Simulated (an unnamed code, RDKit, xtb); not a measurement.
System: dimethylamine, C₂H₇N (charge 0, singlet). SMILES: CNC

Atoms: C1, N2, C3, H4, H5, H6, H7, H8, H9, H10. Bonds: C1-N2, C1-H4, C1-H5, C1-H6, N2-C3, N2-H7, C3-H8, C3-H9, C3-H10.

Optimised bond lengths (Å) and angles (degrees) at several levels: MMFF94 with RDKit; UFF with RDKit; GFN1-xTB with xtb; GFN2-xTB with xtb; B3LYP-D3(BJ)/def2-TZVP with the unnamed code.

| coordinate | MMFF94 | UFF | GFN1-xTB | GFN2-xTB | B3LYP-D3(BJ)/def2-TZVP |
|---|---|---|---|---|---|
| C1-N2 | 1.457 | 1.464 | 1.462 | 1.448 | 1.453 |
| C1-H4 | 1.095 | 1.113 | 1.098 | 1.102 | 1.103 |
| C1-H5 | 1.094 | 1.110 | 1.091 | 1.088 | 1.091 |
| C1-H6 | 1.095 | 1.111 | 1.091 | 1.090 | 1.093 |
| N2-C3 | 1.457 | 1.464 | 1.462 | 1.448 | 1.453 |
| N2-H7 | 1.020 | 1.047 | 1.020 | 1.016 | 1.012 |
| N2-C1-H4 | 111.5 | 111.0 | 111.9 | 113.6 | 113.9 |
| N2-C1-H5 | 109.5 | 109.3 | 108.4 | 109.1 | 109.8 |
